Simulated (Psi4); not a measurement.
# CCSD/6-31G(d) (spherical functions) run of C4H9NO (isobutyramide)

Aim: the energy change on altering one bond length of C4H9NO (isobutyramide) at CCSD/6-31G* (spherical functions), from 2 runs. 

The results are computed with Psi4 1.11.

**1. The system as given**

The species is C4H9NO (15 atoms), meant as a singlet with charge 0. As SMILES, `CC(C)C(N)=O`. Geometry: relaxed at PBE0-D4/def2-TZVP. This is one conformer, not always the lowest.

Bond lengths: C1–C2 1.524 Å, C2–C3 1.523 Å, C2–C4 1.521 Å, C4–N5 1.356 Å, C4–O6 1.213 Å, C1–H7 1.093 Å, C1–H8 1.092 Å, C1–H9 1.092 Å, C2–H10 1.096 Å, C3–H11 1.092 Å, C3–H12 1.093 Å, C3–H13 1.091 Å, N5–H14 1.005 Å, N5–H15 1.002 Å. Some angles: C1–C2–C3 111.4°, C1–C2–C4 109.1°, C3–C2–C4 109.1°, C2–C4–N5 115.8°, C2–C4–O6 122.1°, N5–C4–O6 122.2°, C1–C2–H10 109.0°, C3–C2–H10 109.0°, C4–C2–H10 109.3°, C2–C1–H7 111.6°.

**2. A single-point energy at CCSD/6-31G(d) (spherical functions)**

c4h9no.inp

```
memory 1.6 GB

molecule molecule1 {
  0 1
  C     -1.67516662    -2.56437725    -0.01600598
  C      0.28886354    -0.50296951    -0.44289511
  C     -0.15034661     0.86475757    -2.93776823
  C      0.13802560     1.39620525     1.70836911
  N      2.25920538     1.64634830     3.12316926
  O     -1.76169718     2.60905037     2.13083628
  H     -1.32987586    -3.59303077     1.74047556
  H     -1.64748213    -3.91936757    -1.57315920
  H     -3.55610552    -1.72497980     0.09333357
  H      2.17416770    -1.36135870    -0.46625213
  H     -0.11772994    -0.47400000    -4.50879205
  H      1.29272385     2.30026913    -3.28336135
  H     -1.98850211     1.79998303    -2.90719246
  H      2.24714892     2.88018828     4.56799717
  H      3.82677099     0.64328167     2.77122667
  units au
  symmetry c1
}

set basis 6-31G*
set puream true
set e_convergence 1e-09
set d_convergence 1e-08
set scf_type pk
set num_frozen_docc 6

energy("ccsd")
print_variables()
```

Run with:

```
$ psi4 -n 1 c4h9no.inp c4h9no.out
```

c4h9no.out, shortened:

```text
[...]
  Running in c1 symmetry.
[...]
  Nuclear repulsion =  248.970535969980148
[...]
  Multiplicity = 1
[...]
  Nalpha       = 24
  Nbeta        = 24
[...]
    Number of basis functions: 102
[...]
   @RHF iter   1:  -285.85774896300751   -7.57804e-01   5.77828e-03 DIIS/ADIIS
[...]
   @RHF iter  13:  -286.04375775577239   -1.30740e-12   2.41614e-09 DIIS
[...]
    Orbital Energies [Eh]
    ---------------------
    Doubly Occupied:
       1A    -20.513828     2A    -15.581269     3A    -11.343152
       4A    -11.239247     5A    -11.215627     6A    -11.215522
       7A     -1.375668     8A     -1.208432     9A     -1.081755
      10A     -0.936660    11A     -0.869190    12A     -0.770269
      13A     -0.711961    14A     -0.681102    15A     -0.606184
      16A     -0.600729    17A     -0.594316    18A     -0.544727
      19A     -0.526397    20A     -0.519073    21A     -0.483446
      22A     -0.482640    23A     -0.407313    24A     -0.404914
[...]
  @RHF Final Energy:  -286.04375775577239
   => Energetics <=
    Nuclear Repulsion Energy =            248.9705359699801477
    One-Electron Energy =                -882.2017449341035444
    Two-Electron Energy =                 347.1874512083510353
    Total Energy =                       -286.0437577557723898
[...]
 Multipole Moments:
 ------------------------------------------------------------------------------------
     Multipole            Electronic (a.u.)      Nuclear  (a.u.)        Total (a.u.)
 ------------------------------------------------------------------------------------
 L = 1.  Multiply by 2.5417464519 to convert [e a0] to [Debye]
 Dipole X            :          0.2899764            1.0759919            1.3659683
 Dipole Y            :          3.6639385           -4.3551912           -0.6912526
 Dipole Z            :          4.4458556           -4.5361039           -0.0902483
 Magnitude           :                                                    1.5335724
[...]
      * MP2 total energy                      = -286.892492118180996
[...]
      * CCSD total energy                     = -286.944334558680737
[...]
```

It took 2 min on 1 thread of Intel Xeon 6975P-C (Granite Rapids), shared host; peak memory 0.85 GiB.

**3. The distorted shape at the same level**

job.py

```python
import psi4

psi4.set_memory(1600000000)
psi4.set_num_threads(1)
psi4.core.set_output_file('output.dat', False)

mol = psi4.geometry("""
0 1
C     -0.846548    -1.859535    -0.577698
C      0.192772    -0.768685    -0.803598
C     -0.039648    -0.044915    -2.123828
C      0.073040     0.738840     0.904030
N      1.195520     0.871210     1.652710
O     -0.932250     1.380650     1.127590
H     -0.663828    -2.403875     0.351792
H     -0.831898    -2.576565    -1.401708
H     -1.841898    -1.415345    -0.519838
H      1.190432    -1.222925    -0.815958
H     -0.022388    -0.753355    -2.955178
H      0.723992     0.714725    -2.306708
H     -1.012358     0.449985    -2.107648
H      1.189140     1.524130     2.417280
H      2.025040     0.340410     1.466470
units angstrom
symmetry c1
no_reorient
no_com
""")

psi4.set_options({
    'basis': '6-31G*',
    'puream': True,
    'e_convergence': 1e-09,
    'd_convergence': 1e-08,
    'scf_type': 'pk',
    'num_frozen_docc': 6,
})

result, w = psi4.energy("ccsd", return_wfn=True)
print('E =', round(result, 9))
for k, v in sorted(psi4.core.scalar_variables().items()):
    print(f'{k:45s} {v:18.10f}')
```

Run with:

```
$ python job.py
```

output.dat, shortened:

```text
[...]
  Running in c1 symmetry.
[...]
  Nuclear repulsion =  227.012401887095905
[...]
  Multiplicity = 1
[...]
  Nalpha       = 24
  Nbeta        = 24
[...]
    Number of basis functions: 102
[...]
   @RHF iter   1:  -285.73987138837060   -1.36516e+00   5.87850e-03 DIIS/ADIIS
[...]
   @RHF iter  14:  -285.93474838221175   -2.72848e-12   4.08691e-09 DIIS
[...]
    Orbital Energies [Eh]
    ---------------------
    Doubly Occupied:
       1A    -20.530584     2A    -15.585426     3A    -11.367831
       4A    -11.285202     5A    -11.220283     6A    -11.220242
       7A     -1.374150     8A     -1.203538     9A     -1.060902
      10A     -0.937441    11A     -0.803861    12A     -0.779907
      13A     -0.719776    14A     -0.636723    15A     -0.619451
      16A     -0.595197    17A     -0.566477    18A     -0.553693
      19A     -0.540949    20A     -0.513921    21A     -0.491213
      22A     -0.488678    23A     -0.409057    24A     -0.325441
[...]
  @RHF Final Energy:  -285.93474838221175
   => Energetics <=
    Nuclear Repulsion Energy =            227.0124018870959048
    One-Electron Energy =                -838.2344170742067035
    Two-Electron Energy =                 325.2872668048991045
    Total Energy =                       -285.9347483822117510
[...]
 Multipole Moments:
 ------------------------------------------------------------------------------------
     Multipole            Electronic (a.u.)      Nuclear  (a.u.)        Total (a.u.)
 ------------------------------------------------------------------------------------
 L = 1.  Multiply by 2.5417464519 to convert [e a0] to [Debye]
 Dipole X            :          5.2369276           -3.8841998            1.3527278
 Dipole Y            :         -1.1518231            0.3686572           -0.7831659
 Dipole Z            :          1.4733920           -1.6787760           -0.2053839
 Magnitude           :                                                    1.5765164
[...]
      * MP2 total energy                      = -286.800043654267199
[...]
      * CCSD total energy                     = -286.852364564934760
```

The script printed:

```text
E = -286.852364565
CC D1 DIAGNOSTIC                                    0.0715034404
CC D2 DIAGNOSTIC                                    0.2273379285
CC NEW D1 DIAGNOSTIC                                0.0715034404
CC T1 DIAGNOSTIC                                    0.0170917758
CCSD CORRELATION ENERGY                            -0.9176161827
CCSD DOUBLES ENERGY                                -0.9176161827
CCSD ITERATIONS                                    19.0000000000
CCSD OPPOSITE-SPIN CORRELATION ENERGY              -0.7242453567
CCSD SAME-SPIN CORRELATION ENERGY                  -0.1933708261
CCSD SINGLES ENERGY                                 0.0000000000
CCSD TOTAL ENERGY                                -286.8523645649
CURRENT CORRELATION ENERGY                         -0.9176161827
CURRENT ENERGY                                   -286.8523645649
CURRENT REFERENCE ENERGY                         -285.9347483822
DD SOLVATION ENERGY                                 0.0000000000
HF KINETIC ENERGY                                 285.2589763190
HF POTENTIAL ENERGY                              -571.1937247012
HF TOTAL ENERGY                                  -285.9347483822
HF VIRIAL RATIO                                     2.0023689774
MP2 CORRELATION ENERGY                             -0.8652952721
MP2 DOUBLES ENERGY                                 -0.8652952721
MP2 OPPOSITE-SPIN CORRELATION ENERGY               -0.6478734059
MP2 SAME-SPIN CORRELATION ENERGY                   -0.2174218662
MP2 SINGLES ENERGY                                 -0.0000000000
MP2 TOTAL ENERGY                                 -286.8000436543
NUCLEAR REPULSION ENERGY                          227.0124018871
ONE-ELECTRON ENERGY                              -838.2344170742
PCM POLARIZATION ENERGY                             0.0000000000
PE ENERGY                                           0.0000000000
SCF ITERATION ENERGY                             -285.9347483822
SCF ITERATIONS                                     14.0000000000
SCF TOTAL ENERGY                                 -285.9347483822
TWO-ELECTRON ENERGY                               325.2872668049
```

It took 96 s on 1 thread of Intel Xeon 6975P-C (Granite Rapids), shared host; peak memory 0.85 GiB.

**4. Results**

Level: CCSD/6-31G* (spherical functions), 6 core orbitals frozen.

| quantity | value |
| --- | --- |
| first shape: total energy | -286.94433 Eh |
| first shape: HOMO energy (Hartree–Fock orbitals) | -11.02 eV |
| first shape: LUMO energy (Hartree–Fock orbitals) | 5.69 eV |
| first shape: HOMO–LUMO gap (Hartree–Fock orbitals) | 16.71 eV |
| first shape: correlation energy (6 core orbitals frozen) | -900.6 mEh |
| first shape: T1 diagnostic | 0.013 |
| distorted shape: total energy | -286.85236 Eh |
| distorted shape: HOMO energy (Hartree–Fock orbitals) | -8.86 eV |
| distorted shape: LUMO energy (Hartree–Fock orbitals) | 3.67 eV |
| distorted shape: HOMO–LUMO gap (Hartree–Fock orbitals) | 12.53 eV |
| distorted shape: correlation energy (6 core orbitals frozen) | -917.6 mEh |
| distorted shape: T1 diagnostic | 0.017 |
| energy change with the C2–C4 bond stretched from 1.521 to 2.281 Å | 2.503 eV |

With the C2–C4 bond stretched from 1.521 to 2.281 Å the energy rises by 2.50 eV (241 kJ/mol). The first shape isn't relaxed at this level, so the change isn't measured from a minimum.
